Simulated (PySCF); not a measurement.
Dipole moment and polarisability of nitrosyl chloride

Compound: nitrosyl chloride, ClNO.
Numbering: `[O:1]=[N:2][Cl:3]`

Cartesian coordinates in Å at the GFN2-xTB level; atoms count from 1:
```xyz
3
ClNO angstrom
O     -1.1231   -0.2997   -0.0024
N     -0.2637    0.4842   -0.0121
Cl     1.3983   -0.1871    0.0019
```

Level: wB97X-D/def2-SVPD (PySCF), static field, nuclei fixed, core orbitals frozen in the response. The polarisability tensor in these axes (au):

```
x   46.19 -2.02  0.09
y   -2.02 23.81 -0.05
z    0.09 -0.05 21.07
```

Q: Give the principal values, the mean and the anisotropy Δα = √{½[(α1 − α2)² + (α2 − α3)² + (α1 − α3)²]}.

A: Principal values 21.07, 23.63 and 46.37 au; mean 30.36 au = 4.50 Å³ = 5.01 × 10⁻⁴⁰ C²·m²/J; Δα = 24.12 au (79 % of the mean).

Q: What is the dipole moment, and where does it point?

A: (-0.44, 0.09, 0.00) D, 0.45 D in size, pointing from the negative to the positive side. Measured along this direction, the outermost atoms are Cl3 at the negative end and O1 at the positive end.

Q: What molar refraction does this α imply?

A: Lorentz–Lorenz: R = (4π/3)N_A α = 2.5225 cm³/(mol·Å³) × 4.50 Å³ = 11.3 cm³/mol, in the limit of long wavelengths.

Q: Find the Langevin capture rate constant for H3+ (3.023 u) meeting this molecule (64.967 u), k = 2.342 × 10⁻⁹ cm³/s × √(α in Å³ / reduced mass in u).

A: The reduced mass is 2.89 u, so k = 2.92 × 10⁻⁹ cm³/s. The formula leaves out the permanent dipole, which adds to the capture rate.

Q: Form Σ f/ω² (atomic units) for the 8 lowest TDDFT singlets, given as eV and f, and set it beside the mean polarisability, which is this sum over all singlets: 2.63, 0.0002; 4.44, 0.0000; 4.91, 0.0004; 6.22, 0.0274; 6.50, 0.0008; 7.18, 0.3849; 8.66, 0.0005; 9.10, 0.0810.

A: They add up to 6.83 au, 22.5 % of the 30.36 au; the largest single term is 5.53 au, from the state at 7.18 eV. Terms in order: 0.02, 0.00, 0.01, 0.52, 0.01, 5.53, 0.01, 0.72 au. Higher excitations give the rest. The strengths listed sum to 0.495.

Q: Traceless (Buckingham) quadrupole moment about the centre of nuclear charge: eigenvalues?

A: -1.51, 0.45, 1.06 D·Å. The values depend on the origin, since the dipole doesn't vanish. The electronic extent ⟨r²⟩ about the same centre is 200 bohr², a root-mean-square distance of 1.32 Å for the 32 electrons.

Q: What depolarisation ratio follows for Rayleigh scattering of linearly polarised light, taking the static tensor?

A: ρ = 3Δα²/(45ᾱ² + 4Δα²) = 1745.9/(41473 + 2327.9) = 0.0399.

Geometry: GFN2-xTB; no solvent, vibrations or thermal averaging.

Timing: the TDDFT wB97X-D/def2-SVPD run behind this (3 atoms in its input) needed 2.2 s of wall time on one thread (processor not recorded).
